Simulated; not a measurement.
A geometry relaxed with B3LYP-D3(BJ)/def2-TZVP, charge 0, multiplicity 1:

```xyz
10

C      1.7502    -0.3960    -0.4916
C      0.6560    -0.1118     0.2164
C     -0.6560     0.1117    -0.3633
C     -1.7502     0.3960     0.3448
H      2.7093    -0.5552    -0.0178
H      1.7164    -0.4777    -1.5719
H      0.7235    -0.0368     1.2984
H     -0.7235     0.0368    -1.4452
H     -1.7164     0.4778     1.4251
H     -2.7093     0.5553    -0.1291
```

Q: Write the SMILES of this molecule.

A: `C=CC=C`
